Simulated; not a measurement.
Input file:

```yaml
crystal:
  periodic: [false, false, false]
  atoms:
    - {symbol: N, position_ang: [-2.925901, 1.261952, 0.040848]}
    - {symbol: H, position_ang: [-2.975901, 0.961952, -0.009152]}
    - {symbol: H, position_ang: [-2.975900, -0.408181, 0.871107]}
    - {symbol: H, position_ang: [-1.169621, -0.005881, -0.009153]}
    - {symbol: Br, position_ang: [0.559379, -0.005880, -0.009153]}
basis:
  gaussian: {orbitals: cc-pVDZ}
magnetization: {spin_polarized: false, initial_magnetization: 1}
correlation: {active_space: {ras: {orbitals: [7, 1, 33], electrons: 15, max_holes: 2, max_particles: 2}, fixed_orbitals: true}}
accuracy: high
output: {forces: true}
```

```sh
$ dft run in.yaml --threads 1 --pin off --events-out ev --progress --plain --max-ram 2393MiB
```

Problem. One thing in this input was set wrong on purpose, beside settings that are merely unusual. What is the gravest fault, and what does the program do?

Solution. Atoms on top of each other. How the run ends: converged.
```
1088 factors; integrals over basis functions are off by at most 4.6e-9 eV
mean field evaluation 1: about -71392.9773 eV, gradient 9.2e1 eV
mean field evaluation 2: about -71393.2163 eV, gradient 9.0e1 eV
mean field evaluation 4: about -71408.9352 eV, gradient 5.2e1 eV
mean field evaluation 8: about -71422.8623 eV, gradient 3.2e0 eV
mean field evaluation 16: about -71422.9773 eV, gradient 2.4e-3 eV
mean field evaluation 32: about -71422.9748 eV, gradient 3.3e-1 eV
mean field evaluation 64: about -71423.2040 eV, gradient 6.0e-2 eV
mean field evaluation 96: about -71404.0829 eV, gradient 2.5e1 eV
mean field evaluation 128: about -71423.1351 eV, gradient 3.1e-1 eV
mean field evaluation 160: about -71407.8466 eV, gradient 1.9e1 eV
mean field -71423.20406045 eV, -2624.7543368352 hartree, gradient 6.8e-8 eV, S^2 0.750000; 13 other end points of the search recorded, 0 dependent functions left out
reference -71423.20406045 eV, -2624.7543368352 hartree; 23, 22 occupied and 33, 34 virtual orbitals, 1088 factors
state -71430.28326765 eV, -2625.0144929012 hartree
the calculation of the forces begins
mean field evaluation 192: about -71423.2041 eV, gradient 6.8e-8 eV
Total energy: -71430.28326765 eV, -2625.0144929012 hartree
Atom 0 at    -2.925901     1.261952     0.040848 Å, force   113.110423   674.269401   113.977300 eV/Å
Atom 1 at    -2.975901     0.961952    -0.009152 Å, force  -113.426833  -674.044211  -114.516012 eV/Å
Atom 2 at    -2.975900    -0.408181     0.871107 Å, force    -0.006927    -0.299739     0.552287 eV/Å
Atom 3 at    -1.169621    -0.005881    -0.009153 Å, force     4.246615     0.200891     0.000839 eV/Å
Atom 4 at     0.559379    -0.005880    -0.009153 Å, force    -3.923278    -0.126343    -0.014414 eV/Å
Dipole moment:    -0.404293    -0.278357    -0.031188 e Å
```

The calculation behind this (5 atoms in its input) took 24 s of wall time on one thread of Arm Neoverse V1. The host was shared, and the program was a development build.
